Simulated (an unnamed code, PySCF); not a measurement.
Species: boron atom, B, charge 0, multiplicity 2.

Property: electron affinity (to the triplet state of charge -1; a negative value means that the extra electron is unbound and the number depends on the basis; each state is the SCF solution reached for its spin), in eV. Correlated levels leave the core frozen unless marked. UHF or UKS for open shells. No spin-orbit coupling. Non-relativistic. Anions need diffuse functions: aug- sets have them; def2-D sets add few. CBS marks a two-point X^-3 extrapolation of the correlation energy; Hartree-Fock from the larger set.

| level | program | electron affinity (eV) |
|---|---|---|
| PBE/def2-TZVPD | unnamed code | 0.27 |
| B3LYP/def2-TZVPD | unnamed code | 0.18 |
| PBE0/def2-TZVPD | unnamed code | 0.22 |
| M06-2X/def2-TZVPD | PySCF | [?] |
| B2PLYP/def2-TZVPD | unnamed code | [?] |
| SCS-MP2/def2-SVPD | unnamed code | -0.40 |
| CCSD/def2-TZVPPD | unnamed code | -0.05 |
| CCSD(T)/CBS(aug-cc-pVTZ,aug-cc-pVQZ) | unnamed code | [?] |

Q: Some entries are withheld; supply them.

A: 
- M06-2X/def2-TZVPD, electron affinity (eV): 0.07
- B2PLYP/def2-TZVPD, electron affinity (eV): 0.02
- CCSD(T)/CBS(aug-cc-pVTZ,aug-cc-pVQZ), electron affinity (eV): 0.25

The unnamed code is a program for electronic structure.
